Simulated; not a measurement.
Reaction: CHO2 (SMILES C([O])=O, doublet) → CHO2 (SMILES O=[C]O, doublet)
Each species at its own B3LYP-D3(BJ)/def2-TZVP minimum, one conformer. For O=[C]O this is cis-HOCO (H on the side of the terminal O), not the more stable trans-HOCO.

Wanted: isomerisation energy (enthalpy at 298 K, B3LYP-D3(BJ) rigid-rotor harmonic-oscillator terms), in kJ/mol. Radicals and triplets start from unrestricted determinants; spin-orbit coupling is neglected. Correlated methods leave the cores frozen. No relativity. CBS(X,Y): correlation extrapolated as X^-3, Hartree-Fock from the larger set. A bracket is a step between two methods taken in the basis named. Double hybrids freeze cores in their MP2 part. The UHF reference of CHO2 ([O]C=O, doublet) is spin-contaminated (<S^2> up to 0.04 over the pure value in the sets run). The determinant of CHO2 ([O]C=O, doublet) is a saddle point of the SCF energy; a lower one exists, which strains HF and MP2.

CCSD(T)/CBS(cc-pVTZ,cc-pVQZ) + [CCSDT(Q) - CCSD(T)]/cc-pVTZ gives -47.5 kJ/mol.

Question: How far off this value is PBE/def2-TZVPD, in which direction, and which of these levels come nearer: B3LYP/def2-TZVPD, wB97M-V/def2-TZVPD, B2PLYP/def2-TZVPD, CCSD(T)/CBS(cc-pVTZ,cc-pVQZ)?

Answer: PBE gives -8.0 kJ/mol, 39.5 kJ/mol above it. Differences of the others: B3LYP/def2-TZVPD 16.9; wB97M-V/def2-TZVPD -1.5; B2PLYP/def2-TZVPD 0.7; CCSD(T)/CBS(cc-pVTZ,cc-pVQZ) -4.3 kJ/mol. Nearer than PBE: B3LYP/def2-TZVPD, wB97M-V/def2-TZVPD, B2PLYP/def2-TZVPD, CCSD(T)/CBS(cc-pVTZ,cc-pVQZ).
